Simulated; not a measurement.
# AlH₅SSi, SMILES [AlH2][SiH2]S: a geometry optimisation

Run with an electronic-structure code through its Python package.

Script `opt.py`:
```python
"""Minimum-energy structure of AlH5SSi."""

from dataclasses import dataclass

import dft as az
import numpy as np


@dataclass
class Options:
    basis: str = "cc-pVDZ"
    method: str = "mp2"


settings = Options()

mol = (
    az.Crystal.molecule()
    .atom("Al", (-1.1243, 0.8692, -0.9493))
    .atom("Si", (0.621, -0.0404, 0.2351))
    .atom("S", (-0.0415, -1.8858, 1.1068))
    .atom("H", (-1.7658, 0.1209, -2.1725))
    .atom("H", (-1.7218, 2.3508, -0.5764))
    .atom("H", (1.0555, 0.9052, 1.2917))
    .atom("H", (1.7723, -0.2894, -0.6775))
    .atom("H", (1.2968, -2.0876, 1.6864))
)

calculation = mol.calculation().basis(gaussian=settings.basis).correlation(settings.method)
symbols = [site.symbol for site in mol.cartesian_sites]
start = np.array([site.position_ang for site in mol.cartesian_sites], dtype=float)
def progress(event):
    if event["event"] == "relax_step":
        row = event["data"]
        print(f"step {row['step']:3d}  E = {row['lagrangian_ev']:.6f} eV  largest force component {row['allowed_force_max_ev_ang']:.4f} eV/A")


r = calculation.relax(force_tolerance=0.01).session().plan().execute(on_event=progress).report
end = np.array(r["positions_ang"])

print(f"E = {r['free_energy_ev']:.6f} eV = {r['free_energy_ev'] / 27.211386246:.7f} Ha")
print("converged:", r["converged"], " doubts:", r["published_state_doubts"] or "none")

print("final positions (A) and the move of each atom")
for symbol, xyz, old in zip(symbols, end, start):
    print(f"{symbol:2s} {xyz[0]:10.5f} {xyz[1]:10.5f} {xyz[2]:10.5f}   {np.linalg.norm(xyz - old):7.4f}")
```

`python opt.py` gives:
```text
step   1  E = -25349.667369 eV  largest force component 2.3002 eV/A
step   2  E = -25350.033915 eV  largest force component 0.7218 eV/A
step   3  E = -25350.069192 eV  largest force component 0.1972 eV/A
step   4  E = -25350.075211 eV  largest force component 0.0427 eV/A
step   5  E = -25350.076107 eV  largest force component 0.0408 eV/A
step   6  E = -25350.076900 eV  largest force component 0.0720 eV/A
step   7  E = -25350.080234 eV  largest force component 0.0166 eV/A
step   8  E = -25350.081030 eV  largest force component 0.0899 eV/A
step   9  E = -25350.081965 eV  largest force component 0.0504 eV/A
step  10  E = -25350.083482 eV  largest force component 0.0532 eV/A
step  11  E = -25350.083796 eV  largest force component 0.1647 eV/A
step  12  E = -25350.085863 eV  largest force component 0.1082 eV/A
step  13  E = -25350.088101 eV  largest force component 0.0184 eV/A
step  14  E = -25350.088726 eV  largest force component 0.0710 eV/A
step  15  E = -25350.089092 eV  largest force component 0.1045 eV/A
step  16  E = -25350.089898 eV  largest force component 0.0518 eV/A
step  17  E = -25350.090507 eV  largest force component 0.0115 eV/A
step  18  E = -25350.091051 eV  largest force component 0.0235 eV/A
step  19  E = -25350.091217 eV  largest force component 0.0634 eV/A
step  20  E = -25350.091460 eV  largest force component 0.0324 eV/A
step  21  E = -25350.091665 eV  largest force component 0.0066 eV/A
step  22  E = -25350.091769 eV  largest force component 0.0094 eV/A
step  23  E = -25350.091747 eV  largest force component 0.0260 eV/A
step  24  E = -25350.091817 eV  largest force component 0.0090 eV/A
step  25  E = -25350.091813 eV  largest force component 0.0137 eV/A
step  26  E = -25350.091836 eV  largest force component 0.0047 eV/A
E = -25350.091836 eV = -931.5986921 Ha
converged: True  doubts: none
final positions (A) and the move of each atom
Al   -1.22026    0.92802   -1.01248    0.1291
Si    0.64732    0.02778    0.35008    0.1362
S     0.20530   -2.06800    0.75201    0.4690
H    -2.42960   -0.00556   -1.43676    0.9990
H    -1.19946    2.45110   -1.46001    1.0313
H     0.80712    0.77017    1.63745    0.4466
H     1.95880    0.14429   -0.35748    0.5703
H     1.32299   -2.30491    1.47150    0.3067
```

Notes:
- Total energies depend on the basis set; only differences at equal settings carry meaning.
- The end point is the stationary point reached from this start; no frequency run checks that it is a minimum, and the basis set is modest.
- Hardware and time: 72 s on 1 thread of Arm Neoverse V2 (shared host), peak memory 0.24 GiB.
